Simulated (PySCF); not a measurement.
These 2 structures share the formula C4H7F. The calculation used PBE0-D3(BJ)/def2-SVP geometry optimisation, gas phase in PySCF. Energies are electronic, without zero-point or thermal terms, for one conformer each. No frequencies were run at this level. Point groups hold within 0.08 Å.

Question: Rank from lowest to highest electronic energy at this level (kcal/mol).
A. `[F:1][CH2:2][CH:3]1[CH2:4][CH2:5]1` with F1–C2–C3–C4 -150°
B. `CC(C)=CF`

Answer: B (0.0), A (7.4).

As drawn, the lower has a C=C bond outside aromatic rings, which the higher lacks; the higher has a three-membered ring, which the lower lacks.

```json
{"SMILES": "CC(C)=CF", "E (Eh)": "-255.98904", "E rel (kcal/mol)": "0.0", "dipole (D)": "1.54", "point group": "Cs", "A, B, C (MHz)": "8450, 3724, 2671"}
{"SMILES": "FCC1CC1", "E (Eh)": "-255.97726", "E rel (kcal/mol)": "7.4", "dipole (D)": "1.77", "point group": "C1", "A, B, C (MHz)": "12857, 3188, 2869"}
```

Question: How do the relative energies change in single points at PBE0/pcSseg-1 (no added dispersion term) on the same geometries?

Answer: 
```
  SMILES  PBE0-D3(BJ)/def2-SVP (kcal/mol)  PBE0/pcSseg-1 (kcal/mol)  shift
CC(C)=CF                              0.0                       0.0    0.0
 FCC1CC1                              7.4                       7.9   +0.5
```

Each column counts from its own lowest isomer. The order is unchanged; the largest shift is 0.5 kcal/mol.

Wall-clock times with 12 atoms in the input: PBE0/pcSseg-1 NMR shielding (2 runs), 8.9 to 11 s each; PBE0-D3(BJ)/def2-SVP geometry optimisation (2 runs), 18 to 32 s each. They ran on one thread of Arm Neoverse V1 (where recorded). This isn't a like-for-like benchmark. Some hosts were shared, so the times are rough.
